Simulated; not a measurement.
Molecule: NO2, charge 0, multiplicity 2. It need not be the lowest isomer of its formula. SMILES: [O][N][O]
Geometry: optimised at B3LYP-D3(BJ)/def2-TZVP.

Atomisation energy built up term by term with the program (kcal/mol; UHF references for open shells; valence terms freeze the core; atomic spin-orbit terms are left out). Basis-set limits of correlation are two-point, X^-3; Hartree-Fock from the larger set.

```tsv
term	basis	kcal/mol
Hartree-Fock	cc-pVQZ	55.52
CCSD correlation	CBS(cc-pVTZ,cc-pVQZ)	150.98
(T)	CBS(cc-pVTZ,cc-pVQZ)	18.69
CCSDT - CCSD(T)	cc-pVDZ	0.14
core correlation	cc-pwCVTZ	0.98
scalar relativity (X2C)	cc-pVTZ-DK against cc-pVTZ	-0.43
sum: De		225.9
```

(T) makes 8.3 % of the CCSD(T) atomisation energy.
